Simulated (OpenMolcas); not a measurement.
**AlH2O2 (SMILES [OH][Al][OH]) at 4 levels**

Aim: a comparison of 4 runs (UB3LYP/6-31G*, UPBE0/6-31+G*, UB3LYP/6-311G**, ROMP2/6-31+G*) of AlH2O2. 

Program for the calculation: OpenMolcas 26.06.

## 1. Starting point

The species is AlH2O2 (5 atoms), meant as a doublet with charge 0. SMILES: `[OH][Al][OH]`. The coordinates come from a PBE0-D4/def2-TZVP relaxation. This is one conformer, not always the lowest.

Bond lengths: O1–Al2 1.696 Å, Al2–O3 1.703 Å, O1–H4 0.958 Å, O3–H5 0.956 Å. Angles: O1–Al2–O3 119.0°, Al2–O1–H4 122.5°, Al2–O3–H5 123.1°.

## 2. Energy and forces at UB3LYP/6-31G(d) (Cartesian functions) (run 1)

test.input

```
* AlH2O2 Kohn-Sham DFT

&GATEWAY
  BasLib=$CurrDir
  Coord
  5
  bohr
  O     -2.97348406    -0.61340510    -0.44880995
  Al     0.03495993    -1.55921303     0.12283220
  O      2.36102382     0.65819161     0.30235618
  H     -3.41983737     1.12589883    -0.67878962
  H      4.09144603     0.24906590     0.62436551
  Basis=6-31Gs
  Group=NoSym

&SEWARD
  GridInput
  Grid=UltraFine
  End of Grid

&SCF
  UHF
  Spin=2
  KSDFT=B3LYP
  Thresholds=1e-10 1e-07 1e-07 1e-05
  PrOrbitals=1 2

&ALASKA
```

The basis set 6-31G* is read from a file made from the Basis Set Exchange's data (not shown).

Command:

```console
$ export MOLCAS_MEM=1860
$ pymolcas test.input > test.log
```

What it wrote:

```text
--- Start Module: gateway ---
[...]
--- Stop Module: gateway /rc=_RC_ALL_IS_WELL_ ---
[...]
      Basis functions           53
[...]
--- Start Module: scf ---
[...]
       Convergence after  16 Iterations
[...]
::    Total KS-DFT energy                            -394.1319122880
[...]
      Total spin, S                                     0.5006785212
[...]
      Total electronic charge=   31.000000
      Total            charge=   -0.000000
[...]
      Dipole Moment (debye):
      Origin of the operator (angstrom)=   -0.0709   -0.3468    0.0080
                   X=  1.3945E+00               Y=  8.4811E-02               Z=  2.1974E-01           Total=  1.4143E+00
      Quadrupole Moment (debye*angstrom):
[...]
--- Stop Module: scf /rc=_RC_ALL_IS_WELL_ ---
[...]
--- Start Module: alaska ---
[...]
 *              Molecular gradients               *
 **************************************************
  Irreducible representation: a
 ------------------------------------------------------------------------------------------
                              X                       Y                       Z
 ------------------------------------------------------------------------------------------
  O1                7.65143908324006E-03    6.89264689349134E-03    6.34624158927233E-04
  AL2              -2.87926773424596E-03    8.58827388645089E-03   -1.25173803336742E-03
  O3                2.11117777760261E-03   -9.67213102073217E-03    1.21897218082667E-03
  H4                1.34648563433881E-03   -8.97970548923466E-03    1.02333078583638E-03
  H5               -8.22983476092798E-03    3.17091573003919E-03   -1.62518909222364E-03
 ------------------------------------------------------------------------------------------
--- Stop Module: alaska /rc=_RC_ALL_IS_WELL_ ---
[...]
```

Wall time 19 s (1 thread of Arm Neoverse V1, shared host); peak memory 0.39 GiB.

## 3. Energy and forces at UPBE0/6-31+G(d) (spherical functions) (run 2)

mol.xyz

```xyz
5

O     -1.573500    -0.324600    -0.237500
Al     0.018500    -0.825100     0.065000
O      1.249400     0.348300     0.160000
H     -1.809700     0.595800    -0.359200
H      2.165100     0.131800     0.330400
```

run.inp

```
>>> EXPORT MOLCAS_PRINT=2

&GATEWAY
  BasLib=$CurrDir
  Coord=mol.xyz
  Basis=6-31pGs
  Group=NoSym

&SEWARD
  GridInput
  Grid=UltraFine
  End of Grid

&SCF
  UHF
  Spin=2
  KSDFT=PBE0
  Thresholds=1e-10 1e-07 1e-07 1e-05
  PrOrbitals=1

&ALASKA
```

The basis set 6-31+G* is read from a file made from the Basis Set Exchange's data (not shown).

Command:

```console
$ export MOLCAS_MEM=1860
$ pymolcas run.inp > run.log
```

What it wrote:

```text
--- Start Module: gateway ---
[...]
--- Stop Module: gateway /rc=_RC_ALL_IS_WELL_ ---
[...]
      Basis functions           62
[...]
--- Start Module: scf ---
[...]
       Convergence after  14 Iterations
[...]
::    Total KS-DFT energy                            -393.8496000639
[...]
      Total spin, S                                     0.5007901654
[...]
      Total electronic charge=   31.000000
      Total            charge=   -0.000000
[...]
      Dipole Moment (debye):
      Origin of the operator (angstrom)=   -0.0709   -0.3468    0.0080
                   X=  1.5320E+00               Y= -9.1686E-02               Z=  2.5794E-01           Total=  1.5563E+00
      Quadrupole Moment (debye*angstrom):
[...]
--- Stop Module: scf /rc=_RC_ALL_IS_WELL_ ---
[...]
--- Start Module: alaska ---
[...]
 *              Molecular gradients               *
 **************************************************
  Irreducible representation: a
 ------------------------------------------------------------------------------------------
                              X                       Y                       Z
 ------------------------------------------------------------------------------------------
  O1                8.49086332054227E-03    2.53582721307810E-03    1.16850414901881E-03
  AL2              -1.95274147270563E-03    1.21787248736087E-02   -1.42131682819291E-03
  O3               -1.93955291333126E-03   -8.64001443319751E-03    4.55742930062841E-04
  H4                2.37096643133827E-03   -6.63810088836136E-03    9.74469379497744E-04
  H5               -6.96953536587497E-03    5.63563234891873E-04   -1.17739963039032E-03
 ------------------------------------------------------------------------------------------
--- Stop Module: alaska /rc=_RC_ALL_IS_WELL_ ---
[...]
```

Run time: 20 s. Hardware: 1 thread of Arm Neoverse V1, shared host; peak memory 0.4 GiB.

## 4. Energy and gradient at UB3LYP/6-311G(d,p) (run 3)

coord.xyz

```xyz
5

O     -1.573500    -0.324600    -0.237500
Al     0.018500    -0.825100     0.065000
O      1.249400     0.348300     0.160000
H     -1.809700     0.595800    -0.359200
H      2.165100     0.131800     0.330400
```

test.input

```
&gateway
baslib=$CurrDir
coord=coord.xyz
basis=6-311Gss
group=NoSym
&seward
gridinput
Grid=UltraFine
End of Grid
&scf
uhf
spin=2
ksdft=B3LYP
thresholds=1e-10 1e-07 1e-07 1e-05
prorbitals=1 1
&alaska
```

The basis set 6-311G** is read from a file made from the Basis Set Exchange's data (not shown).

Command:

```console
$ export MOLCAS_MEM=1860
$ pymolcas test.input > test.log
```

What it wrote:

```text
--- Start Module: gateway ---
[...]
--- Stop Module: gateway /rc=_RC_ALL_IS_WELL_ ---
[...]
      Basis functions           74
[...]
--- Start Module: scf ---
[...]
       Convergence after  18 Iterations
[...]
::    Total KS-DFT energy                            -394.2139393105
[...]
      Total spin, S                                     0.5006710309
[...]
      Total electronic charge=   31.000000
      Total            charge=   -0.000000
[...]
      Dipole Moment (debye):
      Origin of the operator (angstrom)=   -0.0709   -0.3468    0.0080
                   X=  1.4123E+00               Y= -5.5263E-02               Z=  2.3513E-01           Total=  1.4328E+00
      Quadrupole Moment (debye*angstrom):
[...]
--- Stop Module: scf /rc=_RC_ALL_IS_WELL_ ---
[...]
--- Start Module: alaska ---
[...]
 *              Molecular gradients               *
 **************************************************
  Irreducible representation: a
 ------------------------------------------------------------------------------------------
                              X                       Y                       Z
 ------------------------------------------------------------------------------------------
  O1                7.96589445157103E-03   -1.25277050655970E-03    1.42494134645710E-03
  AL2              -2.10718605970817E-03    9.63265539771996E-03   -1.21809516403881E-03
  O3               -5.02721561399166E-03   -6.21171326916858E-03   -2.71638409057390E-04
  H4                1.49225465175129E-03   -2.08577518267816E-03    4.20957757865659E-04
  H5               -2.32374742956765E-03   -8.23964393575904E-05   -3.56165531228414E-04
 ------------------------------------------------------------------------------------------
--- Stop Module: alaska /rc=_RC_ALL_IS_WELL_ ---
[...]
```

Wall time 27 s (1 thread of Arm Neoverse V1, shared host); peak memory 0.43 GiB.

## 5. The energy at ROMP2/6-31+G(d) (spherical functions) (run 4)

calc.inp

```
* AlH2O2 ROMP2

&GATEWAY
 BasLib=$CurrDir
 Coord
 5
 angstrom
 O       -1.573500      -0.324600      -0.237500
 Al       0.018500      -0.825100       0.065000
 O        1.249400       0.348300       0.160000
 H       -1.809700       0.595800      -0.359200
 H        2.165100       0.131800       0.330400
 Basis=6-31pGs
 Group=NoSym

&SEWARD

&SCF
 UHF
 Spin=2
 Thresholds=1e-10 1e-07 1e-07 1e-05
 PrOrbitals=1 1

&RASSCF
 FileOrb=$Project.UnaOrb
 Spin=2
 Nactel=1 0 0
 Inactive=15
 Ras2=1
 OutOrbitals=Canonical
 OrbListing=NoCore

&CASPT2
 IPEA=0.0
 Frozen=7
```

The basis set 6-31+G* is read from a file made from the Basis Set Exchange's data (not shown).

Command:

```console
$ export MOLCAS_MEM=1860
$ pymolcas calc.inp > calc.log
```

What it wrote:

```text
--- Start Module: gateway ---
[...]
--- Stop Module: gateway /rc=_RC_ALL_IS_WELL_ ---
[...]
      Basis functions           62
[...]
       Convergence after  16 Iterations
[...]
::    Total SCF energy                               -392.8693205525
[...]
      Total spin, S                                     0.5010715968
[...]
--- Start Module: rasscf ---
[...]
      Number of active orbitals                  1
[...]
      Spin quantum number                      0.5
[...]
      Active orbitals                            1
[...]
      Number of CSFs                             1
[...]
      Number of root(s) required                 1
[...]
      Convergence after  7 iterations
[...]
      printout of CI-coefficients larger than  0.05 for root  1
      energy=    -392.868724
      conf/sym  1     Coeff  Weight
             1  u   1.00000 1.00000
      Natural orbitals and occupation numbers for root  1
      sym 1:   1.000000
      ************************************************************************************************************************
      *                                                    Final results                                                     *
[...]
::    RASSCF root number  1 Total energy:   -392.86872432
[...]
      Total electronic charge=   31.000000
      Total            charge=   -0.000000
[...]
      Dipole Moment (debye):
      Origin of the operator (angstrom)=   -0.0709   -0.3468    0.0080
                   X=  1.5946E+00               Y= -2.5149E-01               Z=  2.8221E-01           Total=  1.6388E+00
      Quadrupole Moment (debye*angstrom):
[...]
--- Stop Module: rasscf /rc=_RC_ALL_IS_WELL_ ---
[...]
--- Start Module: caspt2 ---
[...]
 ###    WARNING: User changed nr of frozen orbitals.                         ###
 ###############################################################################
[...]
      E2 (Variational):          -0.4119455104
      Total energy:            -393.2806698341
[...]
      Reference weight:           0.88867
[...]
::    CASPT2 Root  1     Total energy:   -393.28066983
[...]
--- Stop Module: caspt2 /rc=_RC_ALL_IS_WELL_ ---
[...]
```

Wall time 5.1 s (1 thread of Arm Neoverse V1, shared host); peak memory 0.4 GiB.

## 6. Overview of the runs

| run | level | Cartesian functions | task | energy (Eh) | dipole moment (D) | HOMO energy (eV) | LUMO energy (eV) | wall time |
| --- | --- | --- | --- | --- | --- | --- | --- | --- |
| 1 | UB3LYP/6-31G* (Cartesian functions) | yes | gradient | -394.131912 | 1.41 | -5.62 | -2.75 | 19 s |
| 2 | UPBE0/6-31+G* (spherical functions) | no | gradient | -393.849600 | 1.56 | -6.15 | -2.61 | 20 s |
| 3 | UB3LYP/6-311G** | no | gradient | -394.213939 | 1.43 | -5.68 | -2.78 | 27 s |
| 4 | ROMP2/6-31+G* (spherical functions) | no | energy | -393.280670 | – | – | – | 5.1 s |

## 7. Results

| quantity | value |
| --- | --- |
| run 4: total energy | -393.28067 Eh |

What this shows: Over runs 1, 2, 3 the dipole moment (its size) runs from 1.41 D (UB3LYP/6-31G*) to 1.56 D (UPBE0/6-31+G*). The two ends differ in method and basis. Totals of different functionals can't be ranked against each other. All runs together took 71 s, the longest 27 s.
